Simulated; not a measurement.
**Which is lower?**

Two relaxed structures of C3H2S, closed shell (PBE0-D4/def2-TZVP; forces vanish, vibrations not checked).

A:

C1  (0.346, 0.010, 0.288)
C2  (0.676, -0.224, -1.062)
S3  (-1.176, -0.115, -0.638)
C4  (-0.564, 0.407, 1.146)
H5  (0.930, -1.264, -1.293)
H6  (-1.498, -1.418, -0.426)
(Å)

B:

```xyz
6
angstrom
C 0.5300 0.2936 0.1791
C 0.6517 -0.3016 -0.9954
S -1.0899 -0.6036 -0.3687
C -0.4434 0.4171 1.0655
H 1.3036 -1.1020 -1.3109
H -0.9519 1.2965 1.4304
```

Basis: def2-TZVPP; cores frozen in the correlated methods. B3LYP uses VWN-RPA correlation.

(1) Which structure is lower at CCSD(T), and by how much? (Judge from chemistry; the value comes from the calculation.)

No T1 diagnostic of these runs exceeds 0.019.

Results:

(1) The calculation gives: B, by 174.9 kJ/mol (electronic energy, against the other). By their contacts, A is C₃H₂S ([C]1[C]2[CH][SH]12) and B is C₃H₂S ([CH]1[C]2[CH][S]12).

All methods give the same order:

```
   method  E(B) − E(A) (kJ/mol)
   PBE-D4                -178.8
r2SCAN-D4                -174.9
  PBE0-D4                -178.7
 B3LYP-D4                -181.6
  wB97M-V                -172.7
       HF                -157.5
      MP2                -194.0
     CCSD                -172.7
  CCSD(T)                -174.9
```

Labels in which every atom is bracketed show which atoms are joined, not bond orders.

For scale, one of the runs: CCSD(T)/def2-TZVPP, 163 basis functions, launched by `dft run in.yaml --threads 2 --pin off --events-out ev --progress --plain --max-ram 4352MiB`. The run took 27 s on 2 CPU threads of an Arm Neoverse V2 (shared host), with 1.2 GiB of host memory at its peak.
